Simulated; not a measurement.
Input file:

```yaml
crystal:
  periodic: [false, false, false]
  atoms:
    - {symbol: O, position_ang: [0.000000, 0.000000, 0.000000]}
    - {symbol: O, position_ang: [0.000000, 0.000000, 1.194000]}
basis:
  gaussian: {orbitals: 6-31G}
total_charge: 1
magnetization: {spin_polarized: false, initial_magnetization: 3}
correlation: {method: fic_nevpt4_sd, electrons: outside_noble_gas, active_space: {window: {electrons: 5, orbitals: 6}, states: [{multiplicity: 4, weights: [1, 1, 0.5, 1]}], root: 3}}
```

```sh
$ dft run in.yaml --threads 1 --pin off --events-out ev --progress --plain --max-ram 2393MiB
```

(1) Roughly how long does this take on 1 thread of Arm Neoverse V2, shared host, and how much host memory?

```
272 factors; integrals over basis functions are off by at most 4.0e-8 eV
mean field evaluation 1: about -4051.2118 eV, gradient 8.6e0 eV
mean field evaluation 2: about -4051.2521 eV, gradient 8.7e0 eV
mean field evaluation 4: about -4051.5155 eV, gradient 6.3e-1 eV
mean field evaluation 8: about -4051.5168 eV, gradient 1.0e-4 eV
mean field evaluation 16: about -4053.9817 eV, gradient 3.9e0 eV
mean field evaluation 32: about -4051.4663 eV, gradient 1.6e-1 eV
mean field -4054.07136108 eV, -148.9843745715 hartree, gradient 1.3e-6 eV, S^2 3.750000; 7 other end points of the search recorded, 0 dependent functions left out
reference -4054.07136108 eV, -148.9843745715 hartree; 9, 6 occupied and 9, 12 virtual orbitals, 272 factors
state -4054.75675192 eV, -149.0095622201 hartree
state -4054.75675192 eV, -149.0095622201 hartree
state -4046.21310131 eV, -148.6955888515 hartree
state -4046.21310131 eV, -148.6955888515 hartree
state -4054.75675192 eV, -149.0095622201 hartree; corrected -4059.07831611 eV, -149.1683767748 hartree
state -4054.75675192 eV, -149.0095622201 hartree; corrected -4059.07831611 eV, -149.1683767748 hartree
state -4046.21310131 eV, -148.6955888515 hartree; corrected -4051.33910928 eV, -148.8839661697 hartree
state -4046.21310131 eV, -148.6955888515 hartree; corrected -4051.33910928 eV, -148.8839661697 hartree
an earlier search ended where averaged states of different weights were degenerate, so these states were given the mean of their weights and the orbitals were optimised with it
Total energy: -4051.33910928 eV, -148.8839661697 hartree
```

Natural occupations, averaged over the states: 1.2859 1.2859 1.2025 1.2025 0.0116 0.0116.

Answers

(1) 2.2 s wall and 0.09 GiB.
